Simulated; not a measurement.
Someone proposes this structure and relaxes it. SiF4, start shape: square planar.

```xyz
5

Si     0.0000     0.0000     0.0000
F      1.6730     0.0000     0.0000
F      0.0000     1.6730     0.0000
F     -1.6730     0.0000     0.0000
F      0.0000    -1.6730     0.0000
```
Charge 0, spin multiplicity 1.

Method: B3LYP (VWN5)/def2-TZVP, restricted as run.

After 5 energy evaluations the energy has fallen by 7.26 kcal/mol and the intended bonds are there, in a shape that is square planar. The end point (D4h): first-order saddle, 223i cm⁻¹. The lowest imaginary mode moves mainly F2, F3, F4, F5. The symmetry of the start probably held the run here.
Pushed off the saddle, the structure relaxes by a further 63.1 kcal/mol and now the bonds are those of the previous point, in a shape that is tetrahedral (now against before: sorted bond angles differing by up to 71°). The end point (Td): minimum.

Final geometry:
Distances (Å): Si1–F2 1.568, Si1–F3 1.568, Si1–F4 1.568, Si1–F5 1.568; angles (°): F2–Si1–F3 109.5, F2–Si1–F4 109.5, F2–Si1–F5 109.5, F3–Si1–F4 109.5, F3–Si1–F5 109.5, F4–Si1–F5 109.5.

Bonds are judged by distance (1.2 times the sum of covalent radii, 1.32 for bridging hydrogen, 1.5 where pieces are held stiffly; atoms across a flat four-ring of two O, N, S or halogen bridges, and doubly bridged s-block atoms, are not joined).
